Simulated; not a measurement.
in.yaml

```yaml
crystal:
  periodic: [false, false, false]
  atoms:
    - {symbol: O, position_ang: [-1.109673, -0.231644, 0.000000]}
    - {symbol: H, position_ang: [-1.358982, 0.694932, 0.000000]}
    - {symbol: H, position_ang: [0.514327, -0.231644, 0.000000]}
    - {symbol: Si, position_ang: [1.954327, -0.231644, 0.000000]}
basis:
  gaussian: {orbitals: aug-cc-pVTZ}
magnetization: {spin_polarized: false, initial_magnetization: 2}
correlation: {method: fci, electrons: all}
scf: {omitted_lower_state_checks: [cluster_reference]}
```

```sh
$ dft run in.yaml --threads 1 --pin off --events-out ev --progress --plain --max-ram 2393MiB
```

(1) One thing in this input was set wrong on purpose, beside settings that are merely unusual. What is the gravest fault, and what does the program do?

Answers

(1) Too large for memory. How the run ends: out of memory.
```
these checks for a lower state are left out or cut short: cluster_reference
1654 factors; integrals over basis functions are off by at most 2.3e-7 eV
mean field evaluation 1: about -9920.5644 eV, gradient 4.5e1 eV
mean field evaluation 2: about -9920.5655 eV, gradient 4.5e1 eV
mean field evaluation 4: about -9924.0405 eV, gradient 2.4e1 eV
mean field evaluation 8: about -9927.2976 eV, gradient 6.8e0 eV
mean field evaluation 16: about -9927.5425 eV, gradient 2.0e-1 eV
mean field evaluation 32: about -9927.5116 eV, gradient 4.3e-5 eV
mean field evaluation 64: about -9927.5116 eV, gradient 1.0e-4 eV
mean field evaluation 96: about -9927.1836 eV, gradient 5.7e0 eV
mean field evaluation 128: about -9926.9510 eV, gradient 2.0e-2 eV
mean field evaluation 160: about -9923.6642 eV, gradient 5.7e0 eV
mean field evaluation 192: about -9926.9510 eV, gradient 2.4e-5 eV
mean field evaluation 224: about -9927.5427 eV, gradient 7.1e-6 eV
mean field -9927.54267865 eV, -364.8304643104 hartree, gradient 1.8e-6 eV, S^2 2.000000; 14 other end points of the search recorded, 0 dependent functions left out
reference -9927.54267865 eV, -364.8304643104 hartree; 13, 11 occupied and 129, 131 virtual orbitals, 1654 factors
Error: with its determinants' occupation strings, the run needs 4278794000.84 GiB of memory, and 2.33 GiB are given
refused for memory
```

The run behind this (4 atoms in its input) lasted 41 s of wall time on one thread of Arm Neoverse V1. The host was shared, so the time is rough. The program was a development build.
